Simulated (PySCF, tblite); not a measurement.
**C₆H₆BrCl, a complex of two parts: infrared bands, NMR shifts, interaction energy and electronic excitations**

Aim: the infrared bands, NMR shifts, interaction energy and electronic excitations of `ClBr` with `c1ccccc1`.

Computed with tblite 0.8.0 and PySCF 2.14.0; each step states its level. No surroundings beyond the atoms listed, unless a continuum is named. Atoms count from 0, parts from 1.

### Step 1. The system as given

14 atoms, charge 0, multiplicity 1; geometry: rigid parts in contact. Parts: 1 = atoms 0–1, `ClBr`, charge 0; 2 = atoms 2–13, `c1ccccc1`, charge 0.

### Step 2. Docking the parts with GFN2-xTB

What the job is given:

```
{"job": {"kind": "dock", "xc": "GFN2-xTB", "basis": "xTB"}, "charge": 0, "multiplicity": 1, "parts": [{"atoms": "0-1", "charge": 0, "multiplicity": 1}, {"atoms": "2-13", "charge": 0, "multiplicity": 1}]}
Br     1.067648    -0.018314     0.005135
Cl    -1.067648     0.018314    -0.005135
C     -3.100161     1.977492    -0.764899
C     -3.874668     1.286322     0.151344
C     -3.797710     1.598581     1.498072
C     -2.946176     2.601855     1.928583
C     -2.173140     3.294307     1.012107
C     -2.249805     2.981900    -0.334617
H     -3.158607     1.732453    -1.815550
H     -4.539325     0.503484    -0.184530
H     -4.402044     1.059209     2.213027
H     -2.885005     2.844025     2.979791
H     -1.509850     4.078120     1.348314
H     -1.646095     3.522204    -1.049443
```

Method: GFN2-xTB search for minima from random contacts, gas phase.

Run with:

```sh
OMP_NUM_THREADS=1 python cluster_run.py task.json out
```

The driver reads the jobs from task.json and runs them one after another.

Output:

```text
step      E/eV     max force
  0    -667.04432    0.125
  1    -667.04496    0.094
  2    -667.04551    0.055
  3    -667.04580    0.065
  4    -667.04616    0.086
  5    -667.04663    0.090
  6    -667.04727    0.070
  7    -667.04803    0.076
  8    -667.04885    0.075
  9    -667.04969    0.099
 10    -667.05063    0.093
 11    -667.05167    0.086
 12    -667.05271    0.081
 13    -667.05362    0.077
 14    -667.05451    0.090
 15    -667.05554    0.091
 16    -667.05670    0.099
 17    -667.05787    0.086
 18    -667.05888    0.093
 19    -667.05952    0.079
 20    -667.05997    0.052
 21    -667.06035    0.055
 22    -667.06068    0.059
 23    -667.06104    0.071
 24    -667.06159    0.077
 25    -667.06259    0.070
 26    -667.06401    0.068
 27    -667.06511    0.117
 28    -667.06450    0.159
 29    -667.06595    0.076
 30    -667.06623    0.069
 31    -667.06734    0.052
 32    -667.06754    0.037
 33    -667.06786    0.034
 34    -667.06815    0.050
 35    -667.06853    0.059
 36    -667.06895    0.051
 37    -667.06953    0.067
 38    -667.07023    0.076
 39    -667.07104    0.089
 40    -667.07187    0.064
 41    -667.07256    0.092
 42    -667.07361    0.081
 43    -667.07232    0.302
 44    -667.07522    0.064
 45    -667.07632    0.057
 46    -667.07695    0.238
 47    -667.07829    0.057
 48    -667.07907    0.057
 49    -667.07873    0.222
 50    -667.08036    0.059
 51    -667.08082    0.057
 52    -667.08163    0.100
 53    -667.08213    0.036
 54    -667.08236    0.032
 55    -667.08257    0.024
 56    -667.08264    0.020
 57    -667.08269    0.012

distinct minima (kcal/mol above the one taken): 0.00 0.25
by PBE0-D3(BJ)/def2-SVP single points: 0.00 0.48
binding energy -4.537 kcal/mol
```

Along the way:

```
step  energy from step 0 (eV)  largest force (eV/Å)
   0                   0.0000                0.1256
   2                  -0.0012                0.0555
   4                  -0.0018                0.0859
   6                  -0.0030                0.0695
   8                  -0.0045                0.0749
  10                  -0.0063                0.0930
  12                  -0.0084                0.0810
  14                  -0.0102                0.0905
  16                  -0.0124                0.0987
  18                  -0.0146                0.0930
  20                  -0.0157                0.0523
  22                  -0.0164                0.0587
  24                  -0.0173                0.0776
  26                  -0.0197                0.0683
  28                  -0.0202                0.1589
  30                  -0.0219                0.0686
  32                  -0.0232                0.0364
  34                  -0.0238                0.0497
  36                  -0.0246                0.0511
  38                  -0.0259                0.0764
  40                  -0.0276                0.0635
  42                  -0.0293                0.0809
  44                  -0.0309                0.0642
  46                  -0.0326                0.2385
  48                  -0.0348                0.0575
  50                  -0.0360                0.0592
  52                  -0.0373                0.0998
  54                  -0.0380                0.0323
  56                  -0.0383                0.0196
  57                  -0.0384                0.0122
```

Distances of close pairs at the start and the end, largest changes first:

```csv
bond,before (Å),after (Å),change (Å)
C5–C6,1.385,1.388,+0.003
C6–C7,1.385,1.387,+0.002
C4–C5,1.385,1.386,+0.002
Br0–Cl1,2.136,2.134,-0.001
C2–C3,1.385,1.386,+0.001
C5–H11,1.080,1.081,+0.001
C3–H9,1.080,1.080,-0.001
C2–C7,1.385,1.385,+0.001
```

Contacts between the parts in the structure taken on (a selection, picked against the atoms' radii; other short pairs can be missing):

| atoms | distance (Å) | kind (by distance and angle) | angle (°) |
| --- | --- | --- | --- |
| Cl1···C6 | 2.95 | inside the van der Waals sum | – |

Minima and a leading contact of each: 0.00 kcal/mol, Cl1···C6 2.95 Å (inside the van der Waals sum); 0.25 kcal/mol, Cl1···C3 3.38 Å (inside the van der Waals sum).

### Step 3. Harmonic vibrations: GFN2-xTB

What the job is given:

```
{"job": {"kind": "ir", "xc": "GFN2-xTB", "basis": "xTB"}, "charge": 0, "multiplicity": 1, "parts": [{"atoms": "0-1", "charge": 0, "multiplicity": 1}, {"atoms": "2-13", "charge": 0, "multiplicity": 1}]}
Br     0.844398    -0.705346     0.273337
Cl    -0.592787     0.785084     0.791400
C     -3.280214     2.113236    -0.862180
C     -3.917390     1.298530     0.060252
C     -3.686042     1.470071     1.415182
C     -2.814394     2.457294     1.848762
C     -2.175959     3.272679     0.925205
C     -2.410467     3.101449    -0.430820
H     -3.456653     1.973152    -1.918131
H     -4.592558     0.526007    -0.276030
H     -4.177046     0.830917     2.134595
H     -2.627448     2.587408     2.905787
H     -1.489500     4.036590     1.263041
H     -1.906526     3.732882    -1.148202
```

With the program's defaults for keys left out, this is: GFN2-xTB harmonic vibrations, gas phase.

Output:

```text
mode    cm-1     km/mol
  1       8.7      4.45
  2      21.6      3.37
  3      39.2      0.86
  4      43.5      1.76
  5      76.3      4.64
  6     367.7      4.18
  7     368.2      0.12
  8     376.8     53.85
  9     579.5      0.01
 10     579.5      0.03
 11     658.3      0.00
 12     696.1     15.49
 13     885.5      0.03
 14     886.9      0.02
 15     934.5      0.00
 16     934.9      0.00
 17     941.5      0.00
 18     957.8      0.00
 19    1063.7     15.21
 20    1087.6      0.15
 21    1088.8      0.13
 22    1175.1      0.02
 23    1196.4      0.10
 24    1196.7      0.11
 25    1302.0      0.01
 26    1313.5      0.01
 27    1455.6      3.98
 28    1456.8      0.40
 29    1593.0      0.18
 30    1594.1      0.01
 31    3068.5      1.92
 32    3075.5     14.00
 33    3080.5      9.14
 34    3086.6     51.68
 35    3090.4     66.27
 36    3099.7     17.20
```

The strongest bands and the atoms that carry them:

```csv
cm⁻¹,km/mol,atoms
377,53.9,"Cl1 64 %, Br0 28 %"
696,15.5,"H9 16 %, H8 16 %, H10 15 %, H13 15 %"
1064,15.2,"C6 16 %, C5 16 %, C7 15 %, C4 15 %"
3087,51.7,"H12 22 %, H11 19 %, H13 16 %, H10 16 %"
3090,66.3,"H8 23 %, H10 23 %, H9 22 %, H13 21 %"
3100,17.2,"H9 36 %, H8 35 %"
```

Strongest bands of the parts alone (cm⁻¹, km/mol): part 1: 379 (93); part 2: 693 (33), 3084 (128), 3084 (128).

On forming the cluster at 298.15 K and 1 atm (harmonic, kcal/mol): zero-point energy +0.28, all enthalpy terms beyond the electronic energy +0.90, −TΔS +6.94.

### Step 4. Shielding tensors: PBE0/pcSseg-1

Settings changed since step 3:

```diff
@@ -1,2 +1,2 @@
-{"job": {"kind": "ir", "xc": "GFN2-xTB", "basis": "xTB"}, "charge": 0, "multiplicity": 1, "parts": [{"atoms": "0-1", "charge": 0, "multiplicity": 1}, {"atoms": "2-13", "charge": 0, "multiplicity": 1}]}
+{"job": {"kind": "nmr", "xc": "PBE0", "basis": "pcSseg-1"}, "charge": 0, "multiplicity": 1, "parts": [{"atoms": "0-1", "charge": 0, "multiplicity": 1}, {"atoms": "2-13", "charge": 0, "multiplicity": 1}]}
 Br     0.844398    -0.705346     0.273337
```

Level: GIAO PBE0/pcSseg-1 NMR shielding, non-relativistic, gas phase.

Output:

```text
coarse grid: 59560 points
cycle   1  E = -3265.4740748084  dE = -2.646e-02  |g| = 7.813e-01  |ddm| = 3.706e+00
cycle   2  E = -3265.4604767672  dE =  1.360e-02  |g| = 6.014e-01  |ddm| = 9.918e-01
cycle   3  E = -3265.5118528185  dE = -5.138e-02  |g| = 1.736e-01  |ddm| = 6.857e-01
cycle   4  E = -3265.5186079662  dE = -6.755e-03  |g| = 5.098e-02  |ddm| = 2.346e-01
cycle   5  E = -3265.5193309089  dE = -7.229e-04  |g| = 1.237e-02  |ddm| = 6.212e-02
cycle   6  E = -3265.5193656723  dE = -3.476e-05  |g| = 4.554e-03  |ddm| = 1.476e-02
cycle   7  E = -3265.5193712378  dE = -5.566e-06  |g| = 1.275e-03  |ddm| = 5.301e-03
final grid: 124304 points
cycle   8  E = -3265.5193863562  dE =  4.623e-07  |g| = 1.807e-03  |ddm| = 3.146e-03
cycle   9  E = -3265.5193846748  dE =  1.681e-06  |g| = 3.012e-03  |ddm| = 4.621e-03
cycle  10  E = -3265.5193872167  dE = -2.542e-06  |g| = 3.115e-04  |ddm| = 3.029e-03
cycle  11  E = -3265.5193872397  dE = -2.300e-08  |g| = 2.018e-05  |ddm| = 2.954e-04
cycle  12  E = -3265.5193872398  dE = -1.064e-10  |g| = 6.940e-06  |ddm| = 2.861e-05
converged SCF energy = -3265.5193872398

GIAO shielding tensors (ppm)
atom      isotropic    diamagn.    paramagn.     s11        s22        s33       span
  0 Br    1458.471    3123.533   -1665.063    599.275    634.971   3141.166   2541.891
  1 Cl     841.944    1151.151    -309.207    644.915    690.360   1190.558    545.643
  2 C       50.869     251.852    -200.983    -62.917     34.539    180.985    243.902
  3 C       50.937     251.829    -200.892    -62.750     34.692    180.867    243.617
  4 C       50.185     252.779    -202.594    -62.870     32.295    181.132    244.002
  5 C       51.119     257.199    -206.079    -59.804     31.167    181.994    241.797
  6 C       50.661     257.230    -206.570    -60.574     30.365    182.191    242.765
  7 C       49.856     252.745    -202.889    -63.490     31.719    181.338    244.828
  8 H       23.918      30.243      -6.325     21.031     24.336     26.387      5.356
  9 H       23.926      29.766      -5.840     21.010     24.371     26.397      5.387
 10 H       23.918      29.925      -6.008     21.085     24.284     26.383      5.298
 11 H       24.042      31.556      -7.514     21.369     24.547     26.210      4.841
 12 H       24.027      32.023      -7.996     21.401     24.519     26.161      4.761
 13 H       23.898      30.849      -6.951     21.146     24.191     26.356      5.210

== part 1 alone, relaxed ==
coarse grid: 13648 points
cycle   1  E = -3033.5665935062  dE = -1.068e+00  |g| = 7.220e-01  |ddm| = 1.586e+00
cycle   2  E = -3033.5639650703  dE =  2.628e-03  |g| = 4.723e-01  |ddm| = 4.980e-01
cycle   3  E = -3033.5807967497  dE = -1.683e-02  |g| = 1.381e-01  |ddm| = 4.187e-01
cycle   4  E = -3033.5841665169  dE = -3.370e-03  |g| = 3.642e-02  |ddm| = 1.653e-01
cycle   5  E = -3033.5845487263  dE = -3.822e-04  |g| = 2.162e-03  |ddm| = 3.922e-02
cycle   6  E = -3033.5845498471  dE = -1.121e-06  |g| = 6.561e-04  |ddm| = 2.972e-03
final grid: 24824 points
cycle   7  E = -3033.5845649194  dE = -1.304e-08  |g| = 6.108e-04  |ddm| = 1.172e-03
cycle   8  E = -3033.5845649115  dE =  7.916e-09  |g| = 6.671e-04  |ddm| = 1.256e-03
cycle   9  E = -3033.5845650181  dE = -1.066e-07  |g| = 1.015e-04  |ddm| = 6.866e-04
cycle  10  E = -3033.5845650200  dE = -1.882e-09  |g| = 1.067e-05  |ddm| = 9.118e-05
cycle  11  E = -3033.5845650200  dE = -2.046e-11  |g| = 3.742e-07  |ddm| = 1.144e-05
converged SCF energy = -3033.5845650200

GIAO shielding tensors (ppm)
atom      isotropic    diamagn.    paramagn.     s11        s22        s33       span
  0 Br    1243.528    3119.805   -1876.276    299.138    299.142   3132.305   2833.167
  1 Cl     884.102    1143.902    -259.800    747.292    747.294   1157.719    410.428

== part 2 alone, relaxed ==
coarse grid: 10240 points
cycle   1  E = -231.8684886370  dE =  1.010e+00  |g| = 3.279e-01  |ddm| = 3.330e+00
cycle   2  E = -231.8693807392  dE = -8.921e-04  |g| = 3.418e-01  |ddm| = 8.357e-01
cycle   3  E = -231.9000932719  dE = -3.071e-02  |g| = 1.658e-02  |ddm| = 3.406e-01
cycle   4  E = -231.9001452535  dE = -5.198e-05  |g| = 4.427e-03  |ddm| = 2.255e-02
cycle   5  E = -231.9001496040  dE = -4.350e-06  |g| = 1.735e-04  |ddm| = 4.722e-03
final grid: 99480 points
cycle   6  E = -231.9354410464  dE = -2.321e-05  |g| = 6.696e-03  |ddm| = 3.705e-02
cycle   7  E = -231.9354402045  dE =  8.419e-07  |g| = 7.079e-03  |ddm| = 1.411e-02
cycle   8  E = -231.9354532669  dE = -1.306e-05  |g| = 2.849e-04  |ddm| = 6.910e-03
cycle   9  E = -231.9354532801  dE = -1.322e-08  |g| = 1.292e-04  |ddm| = 3.060e-04
cycle  10  E = -231.9354532842  dE = -4.029e-09  |g| = 4.325e-05  |ddm| = 1.549e-04
cycle  11  E = -231.9354532846  dE = -4.705e-10  |g| = 1.444e-05  |ddm| = 4.959e-05
converged SCF energy = -231.9354532846

GIAO shielding tensors (ppm)
atom      isotropic    diamagn.    paramagn.     s11        s22        s33       span
  0 C       53.009     253.028    -200.019    -59.251     39.252    179.026    238.277
  1 C       52.998     253.030    -200.033    -59.285     39.267    179.010    238.295
  2 C       52.988     253.036    -200.048    -59.308     39.263    179.010    238.317
  3 C       52.990     253.037    -200.046    -59.311     39.282    179.000    238.310
  4 C       52.997     253.031    -200.034    -59.282     39.256    179.016    238.298
  5 C       53.008     253.028    -200.021    -59.260     39.263    179.019    238.279
  6 H       24.059      30.599      -6.540     20.834     24.294     27.049      6.215
  7 H       24.058      30.599      -6.541     20.833     24.292     27.049      6.216
  8 H       24.059      30.603      -6.544     20.834     24.291     27.051      6.217
  9 H       24.058      30.601      -6.543     20.833     24.291     27.049      6.216
 10 H       24.059      30.600      -6.541     20.833     24.293     27.050      6.217
 11 H       24.058      30.599      -6.541     20.833     24.293     27.048      6.215
```

Run time: 2.4 min. Hardware: 1 thread of Intel Xeon at 2.50GHz, shared host; peak memory 1 GiB.

The references, computed at this level on geometries of the same kind, shield at (ppm): ¹H TMS 31.72, ¹³C TMS 186.9, ³⁵Cl HCl 950, ⁷⁹Br HBr 2622. Their shielding less the atom's gives the shift. The references are single molecules in the gas phase.

```csv
atoms,environment,σ (ppm),δ (ppm)
C7,"carbon bonded to 2 C, H",49.9,137.1
C4,"carbon bonded to 2 C, H",50.2,136.7
C6,"carbon bonded to 2 C, H",50.7,136.3
C2,"carbon bonded to 2 C, H",50.9,136.1
C3,"carbon bonded to 2 C, H",50.9,136.0
C5,"carbon bonded to 2 C, H",51.1,135.8
H13,hydrogen on a carbon bonded to 2 C,23.90,7.82
H10,hydrogen on a carbon bonded to 2 C,23.92,7.80
H8,hydrogen on a carbon bonded to 2 C,23.92,7.80
H9,hydrogen on a carbon bonded to 2 C,23.93,7.79
H12,hydrogen on a carbon bonded to 2 C,24.03,7.69
H11,hydrogen on a carbon bonded to 2 C,24.04,7.68
Br0,bromine bonded to Cl,1458,1164
Cl1,chlorine bonded to Br,842,108
```

Charges from the same density, by scheme (e):

```csv
atoms,Mulliken,IAO,Hirshfeld,ESP fit
Br0,-0.03,0.05,-0.01,0.04
Cl1,-0.01,-0.09,-0.01,-0.13
C2,-0.08,-0.15,-0.05,-0.15
C3,-0.08,-0.15,-0.05,-0.10
C4,-0.07,-0.15,-0.05,-0.16
C5,-0.11,-0.15,-0.05,-0.12
C6,-0.12,-0.15,-0.05,-0.15
C7,-0.07,-0.15,-0.05,-0.12
```

Mayer bond orders: Br0–Cl1 1.01, C2–C3 1.43, C3–C4 1.44, C4–C5 1.42, C5–C6 1.42, C6–C7 1.42, C7–C2 1.44.

Ring of atoms C2, C3, C4, C5, C6, C7: NICS(0) -8.2, NICS(1) -11.2, NICS(1)zz -35.3 ppm (means of both faces).

The two faces differ (NICS(1)zz -39.5 and -31.1 ppm).

What binding changes (parts relaxed alone, same level, their own basis):

```csv
atom,σ alone (ppm),σ in the cluster,shift on binding (ppm)
Br0,1243.53,1458.47,-214.94
Cl1,884.10,841.94,+42.16
C7,53.01,49.86,+3.15
C4,52.99,50.19,+2.80
C6,53.00,50.66,+2.34
H13,24.06,23.90,+0.16
H10,24.06,23.92,+0.14
H8,24.06,23.92,+0.14
H9,24.06,23.93,+0.13
```

[end of part 1 of 2]
